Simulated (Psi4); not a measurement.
# S2F2 (Difluorodisulfane): wB97X-V/6-311+G(d,p)

What is the energy change on altering one bond length of S2F2 (Difluorodisulfane) at wB97X-V/6-311+G**? 

Program for the calculation: Psi4 1.11.

## (1) The structure to begin with

The species is S2F2 (4 atoms), meant as a singlet with charge 0. SMILES: `FSSF`. The coordinates come from a PBE0-D4/def2-TZVP relaxation.

Bond lengths: F1–S2 1.631 Å, S2–S3 1.890 Å, S3–F4 1.631 Å. Angles: F1–S2–S3 108.6°, S2–S3–F4 108.6°.

## (2) A single-point energy at wB97X-V/6-311+G(d,p)

f2s2.xyz reads:

```xyz
4
F2S2
F     -1.783750    -0.199930    -0.621590
S     -0.467670     0.764150    -0.632370
S      1.044990    -0.276390    -0.184720
F      1.206410    -0.287820     1.438680
```

calc.py reads:

```python
import psi4

psi4.set_memory('1600 MB')
psi4.set_num_threads(1)
psi4.core.set_output_file('psi4.out', False)

with open('f2s2.xyz') as f:
    atoms = ''.join(f.readlines()[2:])
molecule = psi4.geometry('0 1\n' + atoms + 'symmetry c1\nno_reorient\nno_com')

options = {'reference': 'rks', 'puream': True, 'e_convergence': 1e-09, 'd_convergence': 1e-08, 'scf_type': 'pk', 'dft_radial_points': 99, 'dft_spherical_points': 590}
psi4.set_options(options)

e, wfn = psi4.energy('wb97x-v/6-311+G**', molecule=molecule, return_wfn=True)
print(f'wb97x-v/6-311+G** energy: {e:.10f} Eh')
```

On the command line:

```
$ python calc.py
```

psi4.out:

```text
[...]
  Running in c1 symmetry.
[...]
  Nuclear repulsion =  230.128319113788450
[...]
  Multiplicity = 1
[...]
  Nalpha       = 25
  Nbeta        = 25
[...]
    Number of basis functions: 104
[...]
   @RKS iter   1:  -995.81399973193300   -9.80972e-02   5.43457e-03 ADIIS/DIIS
[...]
   @RKS iter  12:  -995.89715403902028   -8.07177e-12   9.35422e-09 DIIS
[...]
    Orbital Energies [Eh]
    ---------------------
    Doubly Occupied:
       1A    -88.983296     2A    -88.983295     3A    -24.788621
       4A    -24.788619     5A     -8.162703     6A     -8.162504
       7A     -6.122673     8A     -6.122427     9A     -6.115232
      10A     -6.114653    11A     -6.107019    12A     -6.107019
      13A     -1.368095    14A     -1.362974    15A     -1.010274
      16A     -0.808805    17A     -0.674333    18A     -0.621239
      19A     -0.616809    20A     -0.586134    21A     -0.585936
      22A     -0.557316    23A     -0.472541    24A     -0.414988
      25A     -0.406231
[...]
  @RKS Final Energy:  -995.89715403902028
   => Energetics <=
    Nuclear Repulsion Energy =            230.1283191137884501
    One-Electron Energy =               -1835.2940767981622230
    Two-Electron Energy =                 663.0044010325343606
    DFT Exchange-Correlation Energy =     -53.9427284635694733
    Empirical Dispersion Energy =           0.0000000000000000
    VV10 Nonlocal Energy =                  0.2069310763886044
    Total Energy =                       -995.8971540390202790
[...]
 Multipole Moments:
 ------------------------------------------------------------------------------------
     Multipole            Electronic (a.u.)      Nuclear  (a.u.)        Total (a.u.)
 ------------------------------------------------------------------------------------
 L = 1.  Multiply by 2.5417464519 to convert [e a0] to [Debye]
 Dipole X            :         -7.2690641            7.6364967            0.3674326
 Dipole Y            :         -6.1418853            6.4522998            0.3104145
 Dipole Z            :         10.2885317          -10.8085342           -0.5200026
 Magnitude           :                                                    0.7083548
[...]
```

On the terminal:

```text
wb97x-v/6-311+G** energy: -995.8971540390 Eh
```

Run time: 63 s. Hardware: 1 thread of Intel Xeon Platinum 8259CL at 2.50GHz (Skylake/Cascade Lake), shared host; peak memory 0.79 GiB.

## (3) The distorted shape, same level

f2s2.py reads:

```python
import psi4

psi4.set_memory(1600000000)
psi4.set_num_threads(1)
psi4.core.set_output_file('f2s2.out', False)

geom = psi4.geometry("""
0 1
F     -1.912886    -0.190786    -1.920308
S     -0.596806     0.773294    -1.931088
S      0.915854    -0.267246    -1.483438
F      1.206410    -0.287820     1.438680
symmetry c1
no_reorient
no_com
""")

psi4.set_options({
    'basis': '6-311+G**',
    'puream': True,
    'e_convergence': 1e-09,
    'd_convergence': 1e-08,
    'scf_type': 'pk',
    'dft_radial_points': 99,
    'dft_spherical_points': 590,
})

energy_value = psi4.energy("wb97x-v")
print(f'total energy {energy_value:.8f} hartree = {energy_value * 27.211386:.5f} eV')
for k, v in sorted(psi4.core.scalar_variables().items()):
    print(f'{k:45s} {v:18.10f}')
```

On the command line:

```
$ python f2s2.py
```

f2s2.out:

```text
[...]
  Running in c1 symmetry.
[...]
  Nuclear repulsion =  199.515333393122233
[...]
  Multiplicity = 1
[...]
  Nalpha       = 25
  Nbeta        = 25
[...]
    Number of basis functions: 104
[...]
   @RKS iter   1:  -995.46276864729521   -2.85767e-01   8.06923e-03 DIIS/ADIIS
[...]
   @RKS iter  21:  -995.77484430079767   -3.79714e-11   8.22078e-09 DIIS
[...]
    Orbital Energies [Eh]
    ---------------------
    Doubly Occupied:
       1A    -89.077186     2A    -89.014125     3A    -24.850660
       4A    -24.639880     5A     -8.252394     6A     -8.193360
       7A     -6.211174     8A     -6.203047     9A     -6.200544
      10A     -6.150479    11A     -6.148231    12A     -6.138543
      13A     -1.425108    14A     -1.134456    15A     -1.069351
      16A     -0.846962    17A     -0.685684    18A     -0.659531
      19A     -0.656637    20A     -0.547197    21A     -0.525414
      22A     -0.474552    23A     -0.398592    24A     -0.397867
      25A     -0.376736
[...]
  @RKS Final Energy:  -995.77484430079767
   => Energetics <=
    Nuclear Repulsion Energy =            199.5153333931222335
    One-Electron Energy =               -1773.4512623213304323
    Two-Electron Energy =                 631.7408901594238841
    DFT Exchange-Correlation Energy =     -53.7890102676337989
    Empirical Dispersion Energy =           0.0000000000000000
    VV10 Nonlocal Energy =                  0.2092047356203846
    Total Energy =                       -995.7748443007976675
[...]
 Multipole Moments:
 ------------------------------------------------------------------------------------
     Multipole            Electronic (a.u.)      Nuclear  (a.u.)        Total (a.u.)
 ------------------------------------------------------------------------------------
 L = 1.  Multiply by 2.5417464519 to convert [e a0] to [Debye]
 Dipole X            :          1.7713277           -2.3688019           -0.5974742
 Dipole Y            :         -6.4249671            7.1607657            0.7357985
 Dipole Z            :        108.4582228         -111.4316089           -2.9733862
 Magnitude           :                                                    3.1208012
[...]
```

Standard output:

```text
total energy -995.77484430 hartree = -27096.41366 eV
CURRENT ENERGY                                   -995.7748443008
CURRENT REFERENCE ENERGY                         -995.7748443008
DD SOLVATION ENERGY                                 0.0000000000
DFT FUNCTIONAL TOTAL ENERGY                      -995.7748443008
DFT TOTAL ENERGY                                 -995.7748443008
DFT VV10 ENERGY                                     0.2092047356
DFT XC ENERGY                                     -53.7890102676
GRID ELECTRONS ALPHA                               24.9999997503
GRID ELECTRONS BETA                                24.9999997503
GRID ELECTRONS TOTAL                               49.9999995007
NUCLEAR REPULSION ENERGY                          199.5153333931
ONE-ELECTRON ENERGY                             -1773.4512623213
PCM POLARIZATION ENERGY                             0.0000000000
PE ENERGY                                           0.0000000000
SCF ITERATION ENERGY                             -995.7748443008
SCF ITERATIONS                                     21.0000000000
SCF TOTAL ENERGY                                 -995.7748443008
TWO-ELECTRON ENERGY                               631.7408901594
XC GRID RADIAL POINTS                              99.0000000000
XC GRID SPHERICAL POINTS                          590.0000000000
XC GRID TOTAL POINTS                           228111.0000000000
```

Wall time 1.8 min (1 thread of Intel Xeon Platinum 8259CL at 2.50GHz (Skylake/Cascade Lake), shared host); peak memory 0.78 GiB.

## (4) Results

At wB97X-V/6-311+G**:

| quantity | value |
| --- | --- |
| first shape: total energy | -995.89715 Eh |
| first shape: dipole moment | 1.80 D |
| first shape: HOMO energy | -11.05 eV |
| first shape: LUMO energy | 0.30 eV |
| first shape: HOMO–LUMO gap | 11.35 eV |
| distorted shape: total energy | -995.77484 Eh |
| distorted shape: dipole moment | 7.93 D |
| distorted shape: HOMO energy | -10.25 eV |
| distorted shape: LUMO energy | -4.55 eV |
| distorted shape: HOMO–LUMO gap | 5.70 eV |
| energy change with the S3–F4 bond stretched from 1.631 to 2.937 Å | 3.328 eV |

What this shows: With the S3–F4 bond stretched from 1.631 to 2.937 Å the energy rises by 3.33 eV (77 kcal/mol). The first shape isn't relaxed at this level, so the change isn't measured from a minimum. A restricted reference can't describe the breaking bond well at this length.
